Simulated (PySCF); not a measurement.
**[C2H4]+ (SMILES [CH2][CH2+]), run twice**

Wanted: energy and forces of [C2H4]+, UCCSD(T)/def2-SVP.

Program for the calculation: PySCF 2.14.0.

5 further runs of the same task are left out: 5 set aside as unsound or not needed.

**1. The structure to begin with**

[C2H4]+ has 6 atoms, charge +1, and is taken as a doublet. As SMILES, `[CH2][CH2+]`. The coordinates come from a GFN2-xTB relaxation. This is one conformer, not always the lowest.

Bond lengths: C1–C2 1.307 Å, C1–H3 1.097 Å, C1–H4 1.098 Å, C2–H5 1.097 Å, C2–H6 1.097 Å. Angles: C1–C2–H5 125.0°, C1–C2–H6 125.1°, C2–C1–H3 125.1°, C2–C1–H4 125.0°, H5–C2–H6 109.9°, H3–C1–H4 109.9°.

**2. Try one**

input.xyz

```xyz
6
C2H4
C     -0.161720    -0.630520    -0.058830
C      0.161070     0.630500     0.058990
H     -1.053630    -1.096470     0.377870
H      0.421130    -1.380370    -0.609050
H      0.716390     1.210870    -0.688350
H     -0.083230     1.265990     0.919370
```

job.py

```python
import pyscf.grad
from pyscf import gto, scf, cc
from pyscf.cc import uccsd_t_lambda
from pyscf.grad import uccsd_t

mol = gto.M(
    atom='input.xyz',
    symmetry=True,
    charge=5,
    spin=1,
    max_memory=1860,
    basis='def2-svp',
    verbose=3,
)

mf = scf.UHF(mol)
mf.max_cycle = 94
mf.kernel()

mycc = cc.CCSD(mf, frozen=2)
mycc.kernel()
e_t = mycc.ccsd_t()
energy = mycc.e_tot + e_t
print('E = %.10f Eh' % energy)
eris = mycc.ao2mo()
conv, l1, l2 = uccsd_t_lambda.kernel(mycc, eris, mycc.t1, mycc.t2)
grad = uccsd_t.Gradients(mycc).kernel(mycc.t1, mycc.t2, l1, l2, eris=eris)
mf.analyze()
```

Launch:

```
OMP_NUM_THREADS=1 python job.py
```

Standard output:

```text
converged SCF energy = -72.3736133729236  <S^2> = 0.76563476  2S+1 = 2.0155741
UCCSD not converged
[... 64 lines left out ...]
MO #1   energy= -13.2557260806575  | -13.2423223435608  occ= 1 | 1
MO #2   energy= -13.2536682966011  | -13.2412307990213  occ= 1 | 1
MO #3   energy= -2.89734902844124  | -2.81581609400463  occ= 1 | 1
[... 1 line left out ...]
MO #48  energy= 1.90824589702095   | 1.93239441512778   occ= 0 | 0
[... 1 line left out ...]
To work with the spin densities directly, `use mulliken_meta_spin()` only printing them here.

 ** Mulliken spin pop alpha/beta on meta-lowdin orthogonal AOs **
 ** Mulliken Spin Density (per atom)  **
spin density of  0 C =      0.40990
spin density of  1 C =      0.41029
spin density of  2 H =      0.04511
spin density of  3 H =      0.04462
spin density of  4 H =      0.04505
spin density of  5 H =      0.04503
 ** Mulliken pop alpha/beta on meta-lowdin orthogonal AOs **
 ** Mulliken atomic charges   ( Nelec_alpha | Nelec_beta ) **
charge of  0C =      1.09197  (     2.65897      2.24906 )
charge of  1C =      1.09170  (     2.65929      2.24901 )
charge of  2H =      0.70381  (     0.17065      0.12554 )
charge of  3H =      0.70431  (     0.17016      0.12554 )
charge of  4H =      0.70405  (     0.17050      0.12545 )
charge of  5H =      0.70416  (     0.17044      0.12540 )

WARN: System has nonzero charge 5; the dipole moment is origin-dependent.
Location of origin: [0. 0. 0.]

Dipole moment(X, Y, Z, Debye): -0.00006,  0.00145, -0.00054
```

Wall time 18 s (1 thread of Arm Neoverse V1, shared host); peak memory 0.47 GiB.

**3. What went wrong**

No converged result was reached.

The telling line is `UCCSD not converged`. The fault: the charge typed isn't that of the species meant. The sound input differs in these keys, not all of which need be the cause: solver newton in place of DIIS; charge 1 in place of 5.

**4. Second attempt**

geometry.xyz

```xyz
6

C     -0.161720    -0.630520    -0.058830
C      0.161070     0.630500     0.058990
H     -1.053630    -1.096470     0.377870
H      0.421130    -1.380370    -0.609050
H      0.716390     1.210870    -0.688350
H     -0.083230     1.265990     0.919370
```

calc.py

```python
# [CH2][CH2+]
import pyscf.grad
from pyscf import gto, scf, cc
from pyscf.cc import uccsd_t_lambda
from pyscf.grad import uccsd_t

mol = gto.M(
    atom='geometry.xyz',
    spin=1,
    symmetry=True,
    max_memory=1860,
    charge=1,
    basis='def2-svp',
    verbose=3,
)

hf = scf.UHF(mol)
hf.max_cycle = 100
hf = hf.newton()
hf.kernel()

mycc = cc.CCSD(hf, frozen=2)
mycc.kernel()
e_t = mycc.ccsd_t()
energy = mycc.e_tot + e_t
print('E(%s) = %.9f' % ('CCSD(T)', energy))
eris = mycc.ao2mo()
conv, l1, l2 = uccsd_t_lambda.kernel(mycc, eris, mycc.t1, mycc.t2)
grad = uccsd_t.Gradients(mycc).kernel(mycc.t1, mycc.t2, l1, l2, eris=eris)
dip = hf.dip_moment()
pop, q = hf.mulliken_pop()
```

Launch:

```
OMP_NUM_THREADS=1 python calc.py
```

Standard output:

```text
converged SCF energy = -77.6391591139213  <S^2> = 0.76165551  2S+1 = 2.0116217
E(UCCSD) = -77.89779415933108  E_corr = -0.2586350454097645
UCCSD(T) correction = -0.00655792863041577
E(CCSD(T)) = -77.904352088
cycle = 1  norm(lambda1,lambda2) = 0.0260056
cycle = 2  norm(lambda1,lambda2) = 0.00681688
cycle = 3  norm(lambda1,lambda2) = 0.002522
cycle = 4  norm(lambda1,lambda2) = 0.00168383
cycle = 5  norm(lambda1,lambda2) = 0.000780647
cycle = 6  norm(lambda1,lambda2) = 0.000399446
cycle = 7  norm(lambda1,lambda2) = 0.000195677
cycle = 8  norm(lambda1,lambda2) = 6.43588e-05
cycle = 9  norm(lambda1,lambda2) = 2.04911e-05
cycle = 10  norm(lambda1,lambda2) = 5.69971e-06
cycle = 11  norm(lambda1,lambda2) = 1.92694e-06
cycle = 12  norm(lambda1,lambda2) = 6.16354e-07
cycle = 13  norm(lambda1,lambda2) = 2.14987e-07
cycle = 14  norm(lambda1,lambda2) = 5.61114e-08
cycle = 15  norm(lambda1,lambda2) = 2.70057e-08
cycle = 16  norm(lambda1,lambda2) = 2.0777e-08
cycle = 17  norm(lambda1,lambda2) = 1.22984e-08
cycle = 18  norm(lambda1,lambda2) = 1.31102e-08
cycle = 19  norm(lambda1,lambda2) = 1.24284e-08
cycle = 20  norm(lambda1,lambda2) = 1.26021e-08
cycle = 21  norm(lambda1,lambda2) = 8.84766e-09
--------------- UCCSD gradients ---------------
         x                y                z
0 C     0.0251779608     0.1000589794     0.0095045198
1 C    -0.0255017429    -0.0999717350    -0.0093149670
2 H     0.0086699843    -0.0044968366    -0.0053213666
3 H    -0.0096924427    -0.0009317506     0.0046466068
4 H    -0.0032444472     0.0027303255     0.0102072250
5 H     0.0045906877     0.0026110173    -0.0097220180
----------------------------------------------

WARN: System has nonzero charge 1; the dipole moment is origin-dependent.
Location of origin: [0. 0. 0.]

Dipole moment(X, Y, Z, Debye): -0.00002,  0.00001, -0.00005
 ** Mulliken pop       alpha | beta **
pop of  0 C 1s        0.99501 | 0.99515
pop of  0 C 2s        0.47405 | 0.46361
pop of  0 C 3s        0.16482 | 0.11763
pop of  0 C 2px       0.35551 | 0.32426
pop of  0 C 2py       0.40062 | 0.39401
pop of  0 C 2pz       0.35350 | 0.09590
pop of  0 C 3px       0.18308 | 0.14900
pop of  0 C 3py       0.08773 | 0.09323
pop of  0 C 3pz       0.18947 | 0.03828
pop of  0 C 3dxy      0.00759 | 0.00288
pop of  0 C 3dyz      0.00535 | 0.00418
pop of  0 C 3dz^2     0.00096 | 0.00198
pop of  0 C 3dxz      0.00170 | 0.00182
pop of  0 C 3dx2-y2    0.00549 | 0.00416
pop of  1 C 1s        0.99501 | 0.99515
pop of  1 C 2s        0.47403 | 0.46360
pop of  1 C 3s        0.16477 | 0.11762
pop of  1 C 2px       0.34533 | 0.08392
pop of  1 C 2py       0.40014 | 0.38170
pop of  1 C 2pz       0.36420 | 0.34860
pop of  1 C 3px       0.18448 | 0.02883
pop of  1 C 3py       0.08777 | 0.08703
pop of  1 C 3pz       0.18800 | 0.16463
pop of  1 C 3dxy      0.00502 | 0.00402
pop of  1 C 3dyz      0.00807 | 0.00280
pop of  1 C 3dz^2     0.00246 | 0.00265
pop of  1 C 3dxz      0.00171 | 0.00126
pop of  1 C 3dx2-y2    0.00382 | 0.00428
pop of  2 H 1s        0.34764 | 0.35557
pop of  2 H 2s        0.02525 | 0.03803
pop of  2 H 2px       0.00901 | 0.00694
pop of  2 H 2py       0.00322 | 0.00380
pop of  2 H 2pz       0.00250 | 0.00263
pop of  3 H 1s        0.34748 | 0.35543
pop of  3 H 2s        0.02528 | 0.03809
pop of  3 H 2px       0.00479 | 0.00350
pop of  3 H 2py       0.00667 | 0.00612
pop of  3 H 2pz       0.00327 | 0.00374
pop of  4 H 1s        0.34760 | 0.35555
pop of  4 H 2s        0.02527 | 0.03807
pop of  4 H 2px       0.00329 | 0.00383
pop of  4 H 2py       0.00474 | 0.00423
pop of  4 H 2pz       0.00670 | 0.00531
pop of  5 H 1s        0.34760 | 0.35551
pop of  5 H 2s        0.02528 | 0.03805
pop of  5 H 2px       0.00168 | 0.00123
pop of  5 H 2py       0.00470 | 0.00543
pop of  5 H 2pz       0.00835 | 0.00671
In total             8.00000 | 7.00000
 ** Mulliken atomic charges   ( Nelec_alpha | Nelec_beta ) **
charge of  0C =      0.08903  (     3.22486      2.68611 )
charge of  1C =      0.08907  (     3.22480      2.68612 )
charge of  2H =      0.20541  (     0.38763      0.40696 )
charge of  3H =      0.20562  (     0.38749      0.40689 )
charge of  4H =      0.20540  (     0.38761      0.40699 )
charge of  5H =      0.20546  (     0.38761      0.40693 )
```

Run time: 32 s. Hardware: 1 thread of Arm Neoverse V1, shared host; peak memory 0.97 GiB.

**5. Summary of results**

Level: UCCSD(T)/def2-SVP.

| quantity | value |
| --- | --- |
| total energy | -77.90435 Eh |
| HOMO energy (Hartree–Fock orbitals) (highest over α and β) | -19.71 eV |
| LUMO energy (Hartree–Fock orbitals) (lowest over α and β) | -7.45 eV |
| correlation energy (2 core orbitals frozen) | -265.2 mEh |
| (T) correction | -6.56 mEh |
| ⟨S²⟩ of the reference determinant | 0.762 |
| T1 diagnostic | 0.021 |
| largest force on an atom | 5.328 eV/Å |

What this shows: Mulliken charges of the mean-field density run from +0.09 on C1 to +0.21 on H4. The largest force is 5.33 eV/Å: the shape isn't a stationary point for this species at this level. The triples make up 2.5 % of the correlation energy.
